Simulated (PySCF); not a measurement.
Predicted spectroscopic data

[PySCF 2.14: J: B3LYP/pcJ-1; GFN2-xTB geometry; PBE0/pcSseg-1 with gauge-including orbitals; one conformer; fast rotation and ring inversion assumed for equivalent nuclei; relativity neglected; in vacuum]

δ = σ(ref) − σ, references computed at the same level: TMS for ¹H (σ = 31.72 ppm) and ¹³C (σ = 186.93 ppm). Multiplet labels drop J under 1 Hz and among equivalent protons, and merge close values. Unscaled 3J(H,H) run several per cent high. Splittings of carbon signals by F and P are missing where no couplings were computed. Where no couplings were computed, multiplicities follow the n + 1 count of equivalent neighbours, and m marks all less simple cases (inequivalent or close neighbours, rings, F or P nearby). Shifts are as computed. Against solution values, carbons near 30 ppm lie about +3 ppm off and those near 130 ppm about +5 ppm. Of 1211 compounds with measured shifts, 218 miss one by over three times the rms of a fit or turn the order of signals round; such compounds aren't used in these exercises. OH and NH positions are gas-phase values without hydrogen bonding to other molecules.

**1.** `[SiH3]CO/C(=C/[SiH2]F)[SiH3]`, C3H11FOSi3. ¹H NMR (500 MHz, computed): δ 5.60 (m, 2H), 5.27 (m, 1H), 4.11 (s, 3H), 4.05 (t, 3H), 3.58 (q, 2H). ¹³C{¹H} NMR (computed): δ 179.1 (C), 104.2 (CH), 53.9 (CH2).

**2.** `O=c1cc1`, C3H2O. ¹H NMR (500 MHz, computed): δ 9.39 (s, 2H). ¹³C{¹H} NMR (computed): δ 172.7 (CH), 149.6 (C).

**3.** SMILES O[SiH2]/C(=C/CF)CCF, C5H10F2OSi. ¹H NMR (500 MHz, computed): δ 6.50 (m, 1H), 5.72 (m, 2H), 5.17 (s, 2H), 4.70 (m, 2H), 2.22 (m, 2H), 1.30 (br s, 1H). ¹³C{¹H} NMR (computed): δ 154.1 (CH), 140.2 (C), 86.8 (CH2), 86.6 (CH2), 34.9 (CH2).

Wall times: B3LYP/pcJ-1 indirect spin-spin coupling (6 atoms), 10 s; PBE0/pcSseg-1 NMR shielding (3 runs, 6 to 19 atoms), 5.4 to 48 s each. They ran on one thread of Arm Neoverse V1 (where recorded). This isn't a like-for-like benchmark. Some hosts were shared with other jobs.
